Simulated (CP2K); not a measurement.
# AM1 run of C3H3N (Z-propargylimine)

What is the vertical ionisation energy of C3H3N (Z-propargylimine) at AM1? 

Program for the calculation: CP2K 2026.2.

3 further runs of the same task are left out: 3 that didn't finish.

## 1. The structure to begin with

C3H3N has 7 atoms, charge 0, and is taken as a singlet. As SMILES, `[H]/N=C\C#C`. The shape is that of a PBE0-D4/def2-TZVP optimisation.

Bond lengths: N2–C3 1.269 Å, C3–C4 1.430 Å, C4–C5 1.202 Å, H1–N2 1.021 Å, C3–H6 1.092 Å, C5–H7 1.065 Å. Angles: N2–C3–C4 126.0°, C3–C4–C5 179.5°, N2–C3–H6 118.1°, C4–C3–H6 115.9°, H1–N2–C3 110.5°, C4–C5–H7 179.6°.

## 2. A single-point energy at AM1

molecule.inp reads:

```
&FORCE_EVAL
  METHOD QUICKSTEP
  &DFT
    &QS
      METHOD AM1
      EPS_DEFAULT 1.0E-10
      &SE
        &COULOMB
          CUTOFF [angstrom] 50
          RC_RANGE [angstrom] 0
        &END
        &EXCHANGE
          CUTOFF [angstrom] 50
          RC_RANGE [angstrom] 0
        &END
      &END
    &END
    &POISSON
      PERIODIC NONE
      POISSON_SOLVER ANALYTIC
    &END
    &SCF
      SCF_GUESS ATOMIC
      EPS_SCF 1.0E-06
      MAX_SCF 80
      ADDED_MOS 8
      &DIAGONALIZATION
        ALGORITHM STANDARD
      &END
      &MIXING
        METHOD DIRECT_P_MIXING
        ALPHA 0.4
      &END
    &END
    &PRINT
      &MOMENTS
        PERIODIC F
        REFERENCE COM
        MAX_MOMENT 1
      &END
      &MO ON
        ENERGIES T
        OCCUPATION_NUMBERS T
        NDIGITS 6
        &EACH
          QS_SCF 0
        &END
        ADD_LAST NUMERIC
      &END
      &HIRSHFELD OFF
      &END
    &END
  &END
  &SUBSYS
    ! box in angstrom
    &CELL
      ABC 12.3 13.4 13.5
      PERIODIC NONE
    &END
    &COORD
      H      0.042980    -1.921630     0.276790
      N      0.571870    -1.414880     0.988450
      C      0.520410    -0.165300     0.774280
      C     -0.170650     0.476280    -0.301020
      C     -0.748370     1.024920    -1.201350
      H      1.046470     0.497080     1.464630
      H     -1.262700     1.503530    -2.001770
    &END
    &TOPOLOGY
      &CENTER_COORDINATES
      &END
    &END
  &END
&END

&GLOBAL
  PROJECT_NAME molecule
  RUN_TYPE ENERGY
  PRINT_LEVEL MEDIUM
&END
```

The run is started by

```console
$ OMP_NUM_THREADS=1 cp2k.psmp molecule.inp > molecule.out
```

The log of the run:

```text
CP2K| version string:                                       CP2K version 2026.2
[...]
 GLOBAL| Method name                                                        CP2K
[...]
 GLOBAL| Run type                                                         ENERGY
[...]
                             - Atoms:                                          7
[...]
                             - Spherical basis functions:                     19
[...]
 Number of electrons:                                                         20
[...]
     1 P_Mix/Diag. 0.40E+00    0.0     0.68671491       -17.0045501435 -1.70E+01
[...]
    17 DIIS/Diag.  0.12E-06    0.0     0.00000028       -23.1445006306 -2.22E-12
  *** SCF run converged in    17 steps ***
  Core-core repulsion energy [eV]:                           1061.45079780090009
  Core Hamiltonian energy [eV]:                              -988.83061198712528
  Two-electron integral energy [eV]:                        -1404.82815328108632
  Electronic energy [eV]:                                   -1691.24468862766844
  Total energy [eV]:                                         -629.79389082676823
  Atomic reference energy [eV]:                               632.95409209004617
  Heat of formation [kcal/mol]:                                72.87597816419709
[...]
 SE_DIPOLE| Moment [Debye]          0.92285527      -1.28930932       1.48413948
 SE_DIPOLE| Derivative [a.u.]       0.00000000       0.00000000       0.00000000
 ENERGY| Total FORCE_EVAL ( QS ) energy [hartree]            -23.144500630570690
[...]
```

It took 0.26 s on 1 thread of Arm Neoverse V1, shared host.

## 3. The doublet cation, same level

calc.inp reads:

```
&GLOBAL
  PROJECT calc
  RUN_TYPE ENERGY
  PRINT_LEVEL MEDIUM
&END GLOBAL
&FORCE_EVAL
  METHOD Quickstep
  &DFT
    CHARGE 1
    MULTIPLICITY 2
    LSD T
    &QS
      METHOD AM1
      EPS_DEFAULT 1.0E-10
      &SE
        &COULOMB
          CUTOFF [angstrom] 50
          RC_RANGE [angstrom] 0
        &END COULOMB
        &EXCHANGE
          CUTOFF [angstrom] 50
          RC_RANGE [angstrom] 0
        &END EXCHANGE
      &END SE
    &END QS
    &POISSON
      PERIODIC NONE
      POISSON_SOLVER ANALYTIC
    &END POISSON
    &SCF
      SCF_GUESS ATOMIC
      EPS_SCF 1.0E-06
      MAX_SCF 40
      &OT ON
        MINIMIZER CG
        PRECONDITIONER FULL_SINGLE_INVERSE
      &END OT
      &OUTER_SCF
        EPS_SCF 1.0E-06
        MAX_SCF 10
      &END OUTER_SCF
    &END SCF
    &PRINT
      &MOMENTS
        PERIODIC F
        REFERENCE COM
        MAX_MOMENT 1
      &END MOMENTS
      &MO_CUBES
        NLUMO 3
        NHOMO -1
        WRITE_CUBE F
      &END MO_CUBES
      &HIRSHFELD OFF
      &END HIRSHFELD
    &END PRINT
  &END DFT
  &SUBSYS
    &CELL
      ABC [angstrom] 12.3 13.4 13.5
      PERIODIC NONE
    &END CELL
    &COORD
      H      0.042980    -1.921630     0.276790
      N      0.571870    -1.414880     0.988450
      C      0.520410    -0.165300     0.774280
      C     -0.170650     0.476280    -0.301020
      C     -0.748370     1.024920    -1.201350
      H      1.046470     0.497080     1.464630
      H     -1.262700     1.503530    -2.001770
    &END COORD
    &TOPOLOGY
      &CENTER_COORDINATES
      &END CENTER_COORDINATES
    &END TOPOLOGY
  &END SUBSYS
&END FORCE_EVAL
```

The run is started by

```console
$ OMP_NUM_THREADS=1 cp2k.psmp -i calc.inp > calc.out 2>&1
```

The log of the run:

```text
CP2K| version string:                                       CP2K version 2026.2
[...]
 GLOBAL| Method name                                                        CP2K
[...]
 GLOBAL| Run type                                                         ENERGY
[...]
                             - Atoms:                                          7
[...]
                             - Spherical basis functions:                     19
[...]
 Number of electrons:                                                         10
[...]
     1 OT CG       0.80E-01    0.0     0.20468101       -18.0816922649 -1.81E+01
[...]
    14 OT CG       0.73E+00    0.0     0.00000099       -22.7633205970 -1.96E-10
  *** SCF run converged in    14 steps ***
  Core-core repulsion energy [eV]:                           1061.45079780090009
  Core Hamiltonian energy [eV]:                              -950.72549249387328
  Two-electron integral energy [eV]:                        -1460.29351984616346
  Electronic energy [eV]:                                   -1680.87225241695501
  Total energy [eV]:                                         -619.42145461605503
  Atomic reference energy [eV]:                               632.95409209004617
  Heat of formation [kcal/mol]:                               312.07005848597476
[...]
 SE_DIPOLE| Moment [Debye]         -0.01633211       1.21079288      -0.15893503
 SE_DIPOLE| Derivative [a.u.]       0.00000000       0.00000000       0.00000000
 *** WARNING in qs_scf_post_se.F:140 :: Printing of MO cube files not ***
 *** implemented for Semi-Empirical method.                           ***
 ENERGY| Total FORCE_EVAL ( QS ) energy [hartree]            -22.763320597045340
[...]
```

Run time: 1.9 s. Hardware: 1 thread of Arm Neoverse V1, shared host.

## 4. Outcome

At AM1:

| quantity | value |
| --- | --- |
| singlet C3H3N: total energy | -23.14450 Eh |
| singlet C3H3N: dipole moment | 2.17 D |
| singlet C3H3N: HOMO energy | -11.05 eV |
| singlet C3H3N: LUMO energy | 0.34 eV |
| singlet C3H3N: HOMO–LUMO gap | 11.39 eV |
| singlet C3H3N: heat of formation | 72.9 kcal/mol |
| doublet cation: total energy | -22.76332 Eh |
| doublet cation: heat of formation | 312.1 kcal/mol |
| vertical ionisation energy (to the doublet cation) | 10.372 eV |

In words: The vertical ionisation energy comes to 10.37 eV (239 kcal/mol).
